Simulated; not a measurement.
A calculation on Si (I4₁/amd, No. 141, 2 atoms in the cell; start mp-92; high-pressure phase) returned lattice constant a 4.760 Å, lattice parameter c 2.605 Å, equilibrium volume per atom 14.77 Å³/atom, cohesive energy 4.68 eV/atom.

Q: Which level of theory produced these numbers?
A. LDA
B. PBE-D3(BJ)
C. r²SCAN
D. PBE

A: B, PBE-D3(BJ)

The others give: r²SCAN 4.801 Å, 2.646 Å, 15.28 Å³/atom, 4.24 eV/atom; LDA 4.763 Å, 2.612 Å, 14.83 Å³/atom, 5.09 eV/atom; PBE 4.815 Å, 2.649 Å, 15.37 Å³/atom, 4.27 eV/atom. The r²SCAN a and c are uncertain by a few hundredths of an Å: a relaxation with other numerical settings gave a shorter a and a longer c at nearly the same volume.

Unless a cell is named, each level is at its own relaxed cell (LDA 14.81, PBE 15.35, PBE-D3(BJ) 14.76, r²SCAN 15.24 Å³/atom).

Caveats: the relaxation could not lower the start's symmetry, so the cell can be a saddle point above a distorted one (r²SCAN, LDA, PBE, PBE-D3(BJ)). The program's density-functional and Hartree–Fock values are scalar-relativistic unless marked +SOC, with PAW data made under PBE.

A start named mp-… is a Materials Project structure, which need not be a measured phase.
